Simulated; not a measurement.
Chalcopyrite AgGaSe2, treated with CAM-B3LYP (plane waves, PAW).

The input as run:

Input:
```yaml
crystal:
  lattice:
    - [2.99605, -2.99605, 5.4415]
    - [-2.99605, 2.99605, 5.4415]
    - [-2.99605, -2.99605, -5.4415]
  atoms:
    - { symbol: Ga, position: [0.5, 0.5, 0.0] }
    - { symbol: Ga, position: [0.25, 0.75, 0.5] }
    - { symbol: Ag, position: [0.0, 0.0, 0.0] }
    - { symbol: Ag, position: [0.75, 0.25, 0.5] }
    - { symbol: Se, position: [0.875, 0.8367, 0.4617] }
    - { symbol: Se, position: [0.1633, 0.625, 0.0383] }
    - { symbol: Se, position: [0.375, 0.4133, 0.5383] }
    - { symbol: Se, position: [0.5867, 0.125, 0.9617] }
basis:
  ecutwfc: 460
  ecutrho_ratio: 4
  xc_grid: 2
kpoints:
  mp_grid: { grid: [6, 6, 6] }
hamiltonian:
  xc: cam_b3lyp
  dispersion: none
  pseudopotentials: { kind: paw }
scf:
  occupations: { method: fermi_dirac, width: 0.01 }
  convergence: { dr2_threshold: 0.0000000008 }
output:
  forces: true
  stress: true
  eigenvalues: true
```

**Question.** How many irreducible k-points, plane waves at Γ does the program set up, and what pressure does the run end with?

**Answer.** 30 irreducible k-points, 4395 plane waves at Γ; P = 2.48 GPa, so the cell is compressed on average and its volume would grow at this level.

From the output:

```
WARN output.stress: scf.exx.energy_threshold = 1e-6 eV is looser than the 8e-8 eV advised for a stress under a hybrid functional (1e-8 eV for each atom of the …
Crystal: 8 atoms, lattice volume = 195.378 Å³
Basis set: ecut = 460 eV, 4395 PW (Γ), exchange–correlation on 100×100×100 points (8 copies of the dense FFT grid, shifted against one another)
Bands: 77, of which v1, the nominal top of the filled ones, is band 64 counted from 1 (63 counted from 0)
Symmetry: 8 space group operations
Space group: I-42d (ITA 122), of the structure as read, at distance tolerance 5.8e-5 Å
k-points: 30 of 216 (time reversal used)
SCF iter   1: F=—  HF=-44785.795463 eV  |F-HF|=—  |Δ(HF+E_count)|=         —  Δρ=5.76e-3  dr2=6.87e-2
SCF iter   2: F=—  HF=-44785.772890 eV  |F-HF|=—  |Δ(HF+E_count)|=   2.26e-2  Δρ=1.79e-3  dr2=3.59e-3
  ...
Crystal: 8 atoms, lattice volume = 195.378 Å³
Initial density: handed on by an earlier stage of this run
Functional: x = b88 + 0.19 (exact − b88) at short range (ω = 0.6236096211265042 Å⁻¹) + 0.65 (exact − b88) at long range (ω = 0.6236096211265042 Å⁻¹), c = 0.19 vwn5 + 0.81 lyp
Crystal: 8 atoms, lattice volume = 195.378 Å³
Crystal: 8 atoms, lattice volume = 195.378 Å³
SCF iter   2: F=—  HF=-44739.078822 eV  |F-HF|=—  |Δ(HF+E_count)|=   5.06e-8  Δρ=2.47e-6  dr2=6.13e-9
SCF iter   3: F=—  HF=-44739.078822 eV  |F-HF|=—  |Δ(HF+E_count)|=   2.42e-9  Δρ=9.66e-7  dr2=1.39e-9
SCF 4 converged in 4 iterations: F = -44739.078822 eV  dr2 = 1.51e-10
Free energy (F): -44739.078822 eV
Internal energy: -44739.078822 eV  (E = F + TS)
E sigma→0 (E₀):  -44739.078822 eV
Fermi energy:    8.156684 eV
--- Forces (eV/Å), atoms counted from 1 ---
  atom   1  Ga    -0.00000000     0.00000000    -0.00000000
  atom   2  Ga    -0.00000000    -0.00000000     0.00000000
  atom   3  Ag    -0.00000000    -0.00000000     0.00000000
  atom   4  Ag    -0.00000000     0.00000000     0.00000000
  atom   5  Se    -0.17714694    -0.00000000     0.00000000
  atom   6  Se     0.00000000     0.17714694    -0.00000000
  atom   7  Se     0.17714694    -0.00000000     0.00000000
  atom   8  Se     0.00000000    -0.17714694    -0.00000000
--- Stress (GPa, compression-positive) ---
        2.460454      -0.000000       0.000000
       -0.000000       2.460454      -0.000000
        0.000000       0.000000       2.522625
  P = ⅓ Tr σ = 2.4812 GPa (24.812 kbar)
```

The PAW data were made under PBE.

Note: cell and atoms aren't relaxed at this level (largest force component 0.18 eV/Å, pressure 2.5 GPa).

Computing time: very roughly 40 core-minutes.
